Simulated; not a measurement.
## Ladder of methods for the enthalpy of formation of rock-salt SrSe

Reference value: -1.999 eV/atom (measured, 298 K, copied from a table, unchecked, no zero-point or thermal correction; as tabulated in the CRC Handbook).

| level (code) | value (eV/atom) |
|---|---|
| LDA | -2.127 |
| PBE | -2.072 |
| PBEsol | -2.078 |
| r²SCAN | [?] |
| HSE06 | -2.264 |
| PBE0 | [?] |

### Question
Some entries are withheld; supply them.

### Answer

- r²SCAN, value (eV/atom): -2.380
- PBE0, value (eV/atom): -2.290

Differences against the reference: LDA -0.128 eV/atom, PBE -0.073 eV/atom, PBEsol -0.079 eV/atom, r²SCAN -0.381 eV/atom, HSE06 -0.265 eV/atom, PBE0 -0.291 eV/atom.

Nearest, and alike: PBE (-0.073 eV/atom), PBEsol (-0.079 eV/atom). r²SCAN (-0.381 eV/atom) misses by most. Within 0.3 eV/atom: LDA, PBE, PBEsol, HSE06, PBE0. The lowest first-principles rung that does so: DFT without exact exchange (LDA, PBE, PBEsol). All 6 levels lie below the reference.

The reference has no zero-point or thermal correction, while the calculations are for a static lattice, so the differences are not the levels' errors alone. At least under PBE, r²SCAN and HSE06, trigonal selenium, which serves as a reference, relaxed to a cell well above its measured volume (33.3 Å3/atom under HSE06, 29.3 under r²SCAN). Each level is taken at its own relaxed cell. Cutoffs and k meshes differ between the levels. The program's density-functional and Hartree–Fock values are scalar-relativistic unless marked +SOC, with PAW data made under PBE.

Differences are worked out from the printed values.
